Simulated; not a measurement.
# CO: harmonic vibrations and relaxing the atoms

The task, for CO: 3 runs in a chain (harmonic vibrations and relaxing the atoms).

Method: CCSD(T) on Hartree-Fock, Gaussian basis def2-TZVPP, and further levels as typed in the inputs.

**1. The system as given**

Bond lengths: C1–O2 1.134 Å.

Structure file:

```xyz
2

C     0.0000    0.0000   -0.0021
O     0.0000    0.0000    1.1321
```

**2. Harmonic vibrations: CO**

It takes the final geometry of an earlier run.

input.yaml reads:

```yaml
crystal:
  periodic: [false, false, false]
  atoms:
    - { symbol: C, position_ang: [0.0, 0.0, -0.00211482] }
    - { symbol: O, position_ang: [0.0, 0.0, 1.13211482] }
basis:
  gaussian: { orbitals: def2-TZVPP }
hamiltonian:
  xc: hf
correlation:
  method: ccsd_t
scf:
  lower_state_search: "off"
phonons: {}
```

The run is started by

```sh
dft run input.yaml --threads 8 --pin off --max-ram 14336MiB --backend cpu --events-out ev --progress --plain --runs-dir out
```

The program printed (excerpt; [...] marks lines left out):

```text
Warning: RAYON_NUM_THREADS=8 ignored (pool sized by the plan → 8); use --threads N
[...]
Functional definition: HF
[...]
432 factors; integrals over basis functions are off by at most 3.1e-4 eV
[...]
mean field -3069.02713393 eV, -112.7846669106 hartree, gradient 1.9e-6 eV, S^2 0.000000; 0 other end points of the search recorded, 0 dependent functions left out
2 core orbitals not correlated: weight in the atoms' cores, before any rotation towards them, 1.000 or more for the frozen orbitals, at most 0.000 for the correlated occupied ones
reference -3069.02713393 eV, -112.7846669106 hartree; 5, 5 occupied and 55, 55 virtual orbitals, 432 factors
second order -9.63573647 eV of doubles, -0.00000000 eV of singles
cycle   1  -9.31651986 eV  change    3.2e-1 eV  update   9.5e-2
[...]
perturbative correction -0.45993232 eV, -0.0169022009 hartree
[...]
432 factors; integrals over basis functions are off by at most 3.1e-4 eV
[...]
mean field -3069.02712241 eV, -112.7846664874 hartree, gradient 1.1e-6 eV, S^2 0.000000; 0 other end points of the search recorded, 0 dependent functions left out
2 core orbitals not correlated: weight in the atoms' cores, before any rotation towards them, 1.000 or more for the frozen orbitals, at most 0.000 for the correlated occupied ones
reference -3069.02712241 eV, -112.7846664874 hartree; 5, 5 occupied and 55, 55 virtual orbitals, 432 factors
second order -9.63574888 eV of doubles, -0.00000000 eV of singles
[...]
mean field -3069.02712241 eV, -112.7846664874 hartree, gradient 1.1e-6 eV, S^2 0.000000; 0 other end points of the search recorded, 0 dependent functions left out
2 core orbitals not correlated: weight in the atoms' cores, before any rotation towards them, 1.000 or more for the frozen orbitals, at most 0.000 for the correlated occupied ones
reference -3069.02712241 eV, -112.7846664874 hartree; 5, 5 occupied and 55, 55 virtual orbitals, 432 factors
second order -9.63574888 eV of doubles, -0.00000000 eV of singles
[...]
perturbative correction -0.45993432 eV, -0.0169022746 hartree
[...]
432 factors; integrals over basis functions are off by at most 3.1e-4 eV
mean field -3069.03720719 eV, -112.7850370962 hartree, gradient 3.3e-6 eV, S^2 0.000000; 0 other end points of the search recorded, 0 dependent functions left out
2 core orbitals not correlated: weight in the atoms' cores, before any rotation towards them, 1.000 or more for the frozen orbitals, at most 0.000 for the correlated occupied ones
reference -3069.03720719 eV, -112.7850370962 hartree; 5, 5 occupied and 55, 55 virtual orbitals, 432 factors
second order -9.62450789 eV of doubles, -0.00000000 eV of singles
[...]
cycle   9  -9.71941407 eV  change    1.0e-5 eV  update   3.2e-6
[...]
perturbative correction -0.45781229 eV, -0.0168242912 hartree
[...]
432 factors; integrals over basis functions are off by at most 3.1e-4 eV
[...]
mean field -3069.01631151 eV, -112.7842691941 hartree, gradient 3.2e-6 eV, S^2 0.000000; 0 other end points of the search recorded, 0 dependent functions left out
2 core orbitals not correlated: weight in the atoms' cores, before any rotation towards them, 1.000 or more for the frozen orbitals, at most 0.000 for the correlated occupied ones
```

**3. The output, continued: cc-vib**

Output, continued (excerpt; [...] marks lines left out):

```text
reference -3069.01631151 eV, -112.7842691941 hartree; 5, 5 occupied and 55, 55 virtual orbitals, 432 factors
second order -9.64698995 eV of doubles, -0.00000000 eV of singles
cycle   1  -9.32172030 eV  change    3.3e-1 eV  update   9.5e-2
[...]
perturbative correction -0.46206306 eV, -0.0169805041 hartree
[...]
432 factors; integrals over basis functions are off by at most 3.1e-4 eV
mean field -3069.02712241 eV, -112.7846664874 hartree, gradient 1.1e-6 eV, S^2 0.000000; 0 other end points of the search recorded, 0 dependent functions left out
2 core orbitals not correlated: weight in the atoms' cores, before any rotation towards them, 1.000 or more for the frozen orbitals, at most 0.000 for the correlated occupied ones
reference -3069.02712241 eV, -112.7846664874 hartree; 5, 5 occupied and 55, 55 virtual orbitals, 432 factors
[...]
2 core orbitals not correlated: weight in the atoms' cores, before any rotation towards them, 1.000 or more for the frozen orbitals, at most 0.000 for the correlated occupied ones
reference -3069.03720719 eV, -112.7850370962 hartree; 5, 5 occupied and 55, 55 virtual orbitals, 432 factors
second order -9.62450789 eV of doubles, -0.00000000 eV of singles
[...]
cycle   9  -9.71941407 eV  change    1.0e-5 eV  update   3.2e-6
[...]
perturbative correction -0.45781229 eV, -0.0168242912 hartree
[...]
Total energy: -3079.21480199 eV, -113.1590568062 hartree
Atom 0 at     0.000000     0.000000    -0.002115 Å, force    -0.000000    -0.000000    -0.000152 eV/Å
Atom 1 at     0.000000     0.000000     1.132115 Å, force     0.000000    -0.000000     0.000152 eV/Å
Dipole moment:    -0.000000    -0.000000     0.027712 e Å
Vibrations: 2154.62 cm⁻¹, zero-point energy 0.133570 eV
Checks for a lower state left out: starts, cluster_reference, orbital_swaps, neighbouring_geometries, increment
```

Wall time 12 s (8 threads of Arm Neoverse N1, shared host); peak memory 0.21 GiB.

Harmonic frequencies from the force constants, with rigid motions projected out (i: imaginary):

```tsv
mode	cm⁻¹
1	2155
```

**4. Relaxing the atoms: CCSD(T) on Hartree-Fock, Gaussian basis def2-QZVPP**

input.yaml reads:

```yaml
relax:
  f_tol: 0.001
  max_steps: 200
crystal:
  periodic: [false, false, false]
  atoms:
    - { symbol: C, position_ang: [0.0, 0.0, 0.0] }
    - { symbol: O, position_ang: [0.0, 0.0, 1.13] }
basis:
  gaussian: { orbitals: def2-QZVPP.json }
hamiltonian:
  xc: hf
correlation:
  method: ccsd_t
scf:
  lower_state_search: "off"
```

The run is started by

```sh
dft run input.yaml --threads 8 --pin off --max-ram 14336MiB --backend cpu --events-out ev --progress --plain --runs-dir out
```

The program printed (excerpt; [...] marks lines left out):

```text
Warning: RAYON_NUM_THREADS=8 ignored (pool sized by the plan → 8); use --threads N
[...]
[... 1 set-up line as earlier in the session ...]
[...]
819 factors; integrals over basis functions are off by at most 3.8e-4 eV
[...]
mean field -3069.17313478 eV, -112.7900323430 hartree, gradient 6.2e-6 eV, S^2 0.000000; 0 other end points of the search recorded, 0 dependent functions left out
2 core orbitals not correlated: weight in the atoms' cores, before any rotation towards them, 1.000 or more for the frozen orbitals, at most 0.000 for the correlated occupied ones
reference -3069.17313478 eV, -112.7900323430 hartree; 5, 5 occupied and 107, 107 virtual orbitals, 819 factors
second order -10.33534694 eV of doubles, -0.00000000 eV of singles
cycle   1  -9.91227436 eV  change    4.2e-1 eV  update   9.3e-2
[...]
perturbative correction -0.50440053 eV, -0.0185363777 hartree
[...]
relax step   1: F+E_penalty+E_count = -3080.00236603 eV  Δ(F+E_penalty+E_count) = +0.000e0 eV  max|allowed force component| = 1.826e-1 eV/Å  Δτ_max = 0.0000 Å  (37 SCF iters, accepted)
[...]
relax step   2: F+E_penalty+E_count = -3080.00250562 eV  Δ(F+E_penalty+E_count) = -1.396e-4 eV  max|allowed force component| = 5.601e-3 eV/Å  Δτ_max = 0.0007 Å  (33 SCF iters, accepted)
[...]
relax step   3: F+E_penalty+E_count = -3080.00250594 eV  Δ(F+E_penalty+E_count) = -3.254e-7 eV  max|allowed force component| = 2.146e-5 eV/Å  Δτ_max = 0.0000 Å  (24 SCF iters, accepted)
Total energy: -3080.00250594 eV, -113.1880043927 hartree
Atom 0 at    -0.000000     0.000000    -0.000769 Å, force    -0.000000    -0.000000    -0.000021 eV/Å
Atom 1 at     0.000000    -0.000000     1.130769 Å, force     0.000000     0.000000     0.000021 eV/Å
Dipole moment:     0.000000    -0.000000     0.023330 e Å
Checks for a lower state left out: starts, cluster_reference, orbital_swaps, neighbouring_geometries, increment
```

It took 18 s on 8 threads of Arm Neoverse N1, shared host; peak memory 0.77 GiB.

The steps of the relaxation:

```
step  energy from step 1 (eV)  largest force component (eV/Å)
   1                   0.0000                          0.1826
   2                  -0.0001                          0.0056
   3                  -0.0001                          0.0000
```

Step 1 is the start.

Before: Bond lengths: C1–O2 1.130 Å.

After: Bond lengths: C1–O2 1.132 Å.

**5. Harmonic vibrations**

It takes the final geometry of step 4.

input.yaml reads:

```yaml
crystal:
  periodic: [false, false, false]
  atoms:
    - { symbol: C, position_ang: [0.0, 0.0, -0.0007689] }
    - { symbol: O, position_ang: [0.0, 0.0, 1.1307689] }
basis:
  gaussian: { orbitals: def2-QZVPP.json }
hamiltonian:
  xc: hf
correlation:
  method: ccsd_t
scf:
  lower_state_search: "off"
phonons: {}
```

The run is started by

```sh
dft run input.yaml --threads 8 --pin off --max-ram 14336MiB --backend cpu --events-out ev --progress --plain --runs-dir out
```

The program printed (excerpt; [...] marks lines left out):

```text
Warning: RAYON_NUM_THREADS=8 ignored (pool sized by the plan → 8); use --threads N
[...]
[... 1 set-up line as earlier in the session ...]
[...]
819 factors; integrals over basis functions are off by at most 3.8e-4 eV
[...]
mean field -3069.16715103 eV, -112.7898124442 hartree, gradient 6.3e-6 eV, S^2 0.000000; 0 other end points of the search recorded, 0 dependent functions left out
2 core orbitals not correlated: weight in the atoms' cores, before any rotation towards them, 1.000 or more for the frozen orbitals, at most 0.000 for the correlated occupied ones
reference -3069.16715103 eV, -112.7898124442 hartree; 5, 5 occupied and 107, 107 virtual orbitals, 819 factors
second order -10.34204623 eV of doubles, -0.00000000 eV of singles
cycle   1  -9.91515684 eV  change    4.3e-1 eV  update   9.3e-2
[...]
perturbative correction -0.50573555 eV, -0.0185854386 hartree
[...]
819 factors; integrals over basis functions are off by at most 3.8e-4 eV
[...]
2 core orbitals not correlated: weight in the atoms' cores, before any rotation towards them, 1.000 or more for the frozen orbitals, at most 0.000 for the correlated occupied ones
reference -3069.17673166 eV, -112.7901645260 hartree; 5, 5 occupied and 107, 107 virtual orbitals, 819 factors
second order -10.33116049 eV of doubles, -0.00000000 eV of singles
[...]
perturbative correction -0.50356734 eV, -0.0185057586 hartree
[...]
819 factors; integrals over basis functions are off by at most 3.7e-4 eV
mean field -3069.15681292 eV, -112.7894325254 hartree, gradient 3.5e-6 eV, S^2 0.000000; 0 other end points of the search recorded, 0 dependent functions left out
2 core orbitals not correlated: weight in the atoms' cores, before any rotation towards them, 1.000 or more for the frozen orbitals, at most 0.000 for the correlated occupied ones
reference -3069.15681292 eV, -112.7894325254 hartree; 5, 5 occupied and 107, 107 virtual orbitals, 819 factors
second order -10.35295936 eV of doubles, -0.00000000 eV of singles
cycle   1  -9.91982840 eV  change    4.3e-1 eV  update   9.4e-2
```

**6. The output, continued: ccq-vib**

The log, continued (excerpt; [...] marks lines left out):

```text
cycle   2  -10.26360844 eV  change   -3.4e-1 eV  update   3.2e-2
[...]
perturbative correction -0.50791480 eV, -0.0186655245 hartree
[...]
819 factors; integrals over basis functions are off by at most 3.8e-4 eV
[...]
mean field -3069.16714003 eV, -112.7898120398 hartree, gradient 2.4e-6 eV, S^2 0.000000; 0 other end points of the search recorded, 0 dependent functions left out
2 core orbitals not correlated: weight in the atoms' cores, before any rotation towards them, 1.000 or more for the frozen orbitals, at most 0.000 for the correlated occupied ones
reference -3069.16714003 eV, -112.7898120398 hartree; 5, 5 occupied and 107, 107 virtual orbitals, 819 factors
second order -10.34205830 eV of doubles, -0.00000000 eV of singles
[...]
perturbative correction -0.50573801 eV, -0.0185855290 hartree
[...]
819 factors; integrals over basis functions are off by at most 3.8e-4 eV
[...]
2 core orbitals not correlated: weight in the atoms' cores, before any rotation towards them, 1.000 or more for the frozen orbitals, at most 0.000 for the correlated occupied ones
reference -3069.17673166 eV, -112.7901645260 hartree; 5, 5 occupied and 107, 107 virtual orbitals, 819 factors
second order -10.33116049 eV of doubles, -0.00000000 eV of singles
[...]
cycle   9  -10.32183608 eV  change    7.9e-6 eV  update   3.6e-6
[...]
perturbative correction -0.50356734 eV, -0.0185057586 hartree
[...]
Total energy: -3080.00250590 eV, -113.1880043911 hartree
Atom 0 at     0.000000     0.000000    -0.000769 Å, force    -0.000000     0.000000    -0.000023 eV/Å
Atom 1 at     0.000000     0.000000     1.130769 Å, force    -0.000000    -0.000000     0.000023 eV/Å
Dipole moment:     0.000000    -0.000000     0.023330 e Å
Vibrations: 2163.15 cm⁻¹, zero-point energy 0.134098 eV
Checks for a lower state left out: starts, cluster_reference, orbital_swaps, neighbouring_geometries, increment
```

Run time: 78 s. Hardware: 8 threads of Arm Neoverse N1, shared host; peak memory 0.77 GiB.

Harmonic frequencies from the force constants, with rigid motions projected out (i: imaginary):

```tsv
mode	cm⁻¹
1	2164
```

**7. Results**

```
step                                               level  energy above the lowest (eV)  charge  2S+1 typed  ⟨S²⟩  dipole (D)  bond (Å)  time
   2  CCSD(T) on Hartree-Fock, Gaussian basis def2-TZVPP                           n/a       0           1  0.00        0.13     1.134  12 s
   4  CCSD(T) on Hartree-Fock, Gaussian basis def2-QZVPP                         0.000       0           1  0.00        0.11     1.132  18 s
   5  CCSD(T) on Hartree-Fock, Gaussian basis def2-QZVPP                         0.000       0           1  0.00        0.11     1.132  78 s
```

Energies compare only among runs of one formula, size, charge, level and basis; each such set counts from its lowest member.

```
                     quantity      value
harmonic frequencies (step 2)  2155 cm⁻¹
   zero-point energy (step 2)   0.134 eV
harmonic frequencies (step 5)  2164 cm⁻¹
   zero-point energy (step 5)   0.134 eV
```

**Reading.** In step 2 all modes are real: a minimum. In step 5 all modes are real: a minimum.
